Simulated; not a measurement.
Input file for the program: R-CCSD(T)/aug-cc-pVDZ on CH4 (SMILES C) with ghost functions, monomers drawn apart or pushed together.

Input:
```yaml
crystal:
  periodic: [false, false, false]
  atoms:
    - {symbol: C, position_ang: [0.13631089, 0.14782572, -0.19393894]}
    - {symbol: H, position_ang: [-0.86372106, 0.55475764, -0.04579590]}
    - {symbol: H, position_ang: [0.82235242, 0.58571681, 0.52953990]}
    - {symbol: H, position_ang: [0.11510911, -0.93379335, -0.06693690]}
    - {symbol: H, position_ang: [0.47309810, 0.38527346, -1.20189512]}
basis:
  gaussian:
    orbitals: aug-cc-pVDZ
    ghost_atoms:
      - {symbol: C, position_ang: [-0.76180252, -0.26785048, 3.58989970]}
      - {symbol: O, position_ang: [0.20979178, -0.17245141, 4.28582771]}
      - {symbol: H, position_ang: [-1.08084520, -1.23422449, 3.15415145]}
      - {symbol: H, position_ang: [-1.39582597, 0.60546690, 3.34273817]}
magnetization: {spin_polarized: false}
correlation: {method: ccsd_t, electrons: outside_noble_gas}
scf: {lower_state_search: off}
```

The log:

```
WARN dft: RAYON_NUM_THREADS=1 ignored (pool sized by the plan → 1); use --threads N
Functional definition: HF
these checks for a lower state are left out or cut short: stability, starts, cluster_reference, orbital_swaps, neighbouring_geometries, increment
integrals: 0.19 GiB planned
994 factors; integrals over basis functions are off by at most 1.0e-3 eV
mean field: 0.19 GiB planned
mean field evaluation 1: about -1092.4806 eV, gradient 2.4e1 eV
mean field evaluation 2: about -1092.4806 eV, gradient 2.4e1 eV
mean field evaluation 4: about -1093.8782 eV, gradient 1.5e0 eV
mean field evaluation 8: about -1093.8898 eV, gradient 1.9e-4 eV
mean field -1093.88983550 eV, -40.1997099893 hartree, gradient 8.9e-7 eV, S^2 0.000000; 0 other end points of the search recorded, 0 dependent functions left out
1 core orbitals not correlated
reference -1093.88983550 eV, -40.1997099893 hartree; 4, 4 occupied and 118, 118 virtual orbitals, 994 factors
second order -4.57333296 eV of doubles, -0.00000000 eV of singles
coupled cluster: 0.58 GiB planned
cycle   1  -5.04734702 eV  change   -4.7e-1 eV  update   4.2e-2
cycle   2  -5.19705741 eV  change   -1.5e-1 eV  update   1.3e-2
cycle   3  -5.20798371 eV  change   -1.1e-2 eV  update   3.0e-3
cycle   4  -5.20823879 eV  change   -2.6e-4 eV  update   8.0e-4
cycle   5  -5.20822715 eV  change    1.2e-5 eV  update   2.0e-4
cycle   6  -5.20826148 eV  change   -3.4e-5 eV  update   5.7e-5
cycle   7  -5.20827778 eV  change   -1.6e-5 eV  update   1.4e-5
cycle   8  -5.20828220 eV  change   -4.4e-6 eV  update   4.0e-6
perturbative correction -0.12265485 eV, -0.0045074827 hartree
Total energy: -1099.22077255 eV, -40.3956183125 hartree
Checks for a lower state left out: stability, starts, cluster_reference, orbital_swaps, neighbouring_geometries, increment
```

Self-consistency was reached.

Cost: about 5 core-seconds (a rough figure).
